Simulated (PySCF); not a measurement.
An unknown shows these calculated signals:

1H NMR (400 MHz, computed): δ 7.28 (d, J = 2.3 Hz, 1H), 6.37 (dd, J = 3.5, 2.3 Hz, 1H), 6.13 (dq, J = 3.5, 1.3 Hz, 1H), 2.30 (d, J = 1.3 Hz, 3H).

13C{1H} NMR (computed): δ 154.9 (C), 144.8 (CH), 115.9 (CH), 112.1 (CH), 15.2 (CH3).

PySCF calculation with spin–spin couplings from B3LYP/pcJ-1 (without the spin–dipole term), geometry: PBE0-D3(BJ)/def2-SVP and GIAO PBE0/pcSseg-1 shieldings; gas phase, one computed conformer, one averaged value for each set of equivalent atoms, non-relativistic Hamiltonian.

δ = σ(ref) − σ, references computed at the same level: 1H (σref 31.27) and 13C (σref 184.41) vs TMS.

Problem. Which of these does the molecule contain: a nitrile, an amide, a three-membered ring, a heteroaromatic ring?

Solution. 
- A nitrile: no.
- An amide: no.
- A three-membered ring: no.
- A heteroaromatic ring: yes.

The data belong to SMILES Cc1ccco1, C₅H₆O; they needn't prove each group on their own.

Carbon signals by region: 4 in the sp2 and nitrile region (100–160 ppm), 1 below 50 ppm.

Splittings below 1 Hz are ignored in the labels, and close J values are merged. Unscaled 3J(H,H) at this level run about 9 % above measured values. Shifts are as computed. Against solution values, carbons near 30 ppm lie about +2 ppm off and those near 130 ppm about +4 ppm. Of 246 compounds with measured shifts, 49 miss one by over three times the rms of a fit or turn the order of signals round; such compounds aren't used in these exercises.

Wall time of the runs with 12 atoms in the input: PBE0/pcSseg-1 NMR shielding, 11 s; B3LYP/pcJ-1 indirect spin-spin coupling, 15 s. They ran on one thread of Intel Xeon at 2.3 GHz. The times give a sense of scale, and aren't a controlled comparison. The hosts were shared with other jobs.
